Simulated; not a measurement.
A nudged elastic band was laid between two geometries of C5H8O (14 atoms, charge 0, multiplicity 1).

Level of theory: RKS PBE0-D4/6-31G.

```json
{
  "movable images": "5",
  "climbing image": "yes",
  "spring": "5.0 eV/Å²",
  "optimiser": "quadratic models (default)",
  "start path": "through a guess of the saddle point",
  "force threshold": "0.03 eV/Å",
  "iteration limit": "54",
  "end points": "relaxed"
}
```

Image 0:

```xyz
14
Properties=species:S:1:pos:R:3
C -1.180 -1.506 2.089
C -0.513 -1.100 0.861
C 0.044 -0.777 -0.168
C 0.732 -0.347 -1.384
O 1.483 0.880 -1.228
C 0.655 2.022 -0.934
H -0.523 -2.116 2.719
H -2.079 -2.096 1.877
H -1.489 -0.636 2.679
H 1.476 -1.087 -1.691
H 0.006 -0.235 -2.206
H 0.124 1.897 0.017
H -0.080 2.198 -1.733
H 1.331 2.874 -0.868
```

Image 6:

```xyz
14
Properties=species:S:1:pos:R:3
C -1.179 -1.505 2.088
C -0.498 -1.103 0.867
C 0.071 -0.780 -0.156
C 0.771 -0.348 -1.363
O 1.482 0.902 -1.212
C 0.615 2.023 -0.952
H -0.639 -2.308 2.602
H -2.193 -1.866 1.881
H -1.265 -0.666 2.787
H 1.541 -1.070 -1.647
H 0.059 -0.268 -2.201
H 0.070 1.899 -0.008
H -0.111 2.163 -1.767
H 1.263 2.898 -0.890
```

Which bonds break or form, and what moves?

No bond is made or broken.

Give the energies along the band, and the barrier.

The run converged. The highest image is number 0 of 0 to 6, 0.0 kcal/mol above the ends, which have the same energy within 2 meV. The highest image is an end point: on this band no image between the ends rises above it. Limits of this set-up: no polarisation functions.

```json
{"image": "0", "path coordinate (Å)": "0.00", "energy (kcal/mol)": "0.0"}
{"image": "1", "path coordinate (Å)": "0.11", "energy (kcal/mol)": "0.0"}
{"image": "2", "path coordinate (Å)": "0.19", "energy (kcal/mol)": "0.0"}
{"image": "3", "path coordinate (Å)": "0.26", "energy (kcal/mol)": "0.0"}
{"image": "4", "path coordinate (Å)": "0.34", "energy (kcal/mol)": "0.0"}
{"image": "5", "path coordinate (Å)": "0.41", "energy (kcal/mol)": "0.0"}
{"image": "6", "path coordinate (Å)": "0.49", "energy (kcal/mol)": "0.0"}
```

Time of the run: 14 min on 1 thread of Arm Neoverse N1, with other jobs on the host, peak memory 0.18 GiB.
